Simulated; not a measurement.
Breaking the N1–O2 bond in NO (multiplicity 2 held). Energies count from the point at 1.145 Å.


Restricted levels (R-, RO-) in cc, def2 and unpolarised 6-31G sets keep to the state of the molecule at rest. Unrestricted levels (U-) break spin symmetry where that is lower. Left out are points that failed, MP2 points that dive below the minimum, coupled-cluster points behind a jump of the amplitudes or a sharp parting from full CI or MRCI, small-basis points behind a change of solution, and semi-empirical points at long bonds. Levels need not reach the same state.

Correlated levels freeze the cores.

The values were computed with an electronic-structure code.

Energies in kcal/mol.

```tsv
R (Å)	RO-HF/cc-pVTZ	U-HF/cc-pVTZ	RO-PBE/cc-pVTZ	RO-wB97X-V/cc-pVTZ	U-MP2/cc-pVTZ
0.916	102.0	103.4	126.5	120.8	125.5
1.030	12.3	13.0	25.6	22.0	24.3
1.145	0.0	0.0	0.0	0.0	0.0
1.259	23.0	14.0	8.9	13.7	39.1
1.374	59.7	30.9	32.0	42.5	69.6
1.546	119.0	54.3	73.8	93.6	107.3
1.717	left out	62.9	113.9	142.7	138.0
2.004	255.5	59.6	168.1	209.2	150.3
2.290	314.4	55.8	205.7	258.7	151.3
2.633	365.5	54.0	234.1	300.8	151.3
3.091	410.8	53.4	254.6	338.3	151.4
3.664	445.6	53.3	266.4	367.7	151.5
4.580	474.8	53.3	272.7	393.6	151.6
```

Doubts at one or more of the structures used: a restricted determinant that unrestricted orbitals would lower (RO-HF/cc-pVTZ, RO-PBE/cc-pVTZ, RO-wB97X-V/cc-pVTZ); a spin-contaminated determinant (U-HF/cc-pVTZ, U-MP2/cc-pVTZ).
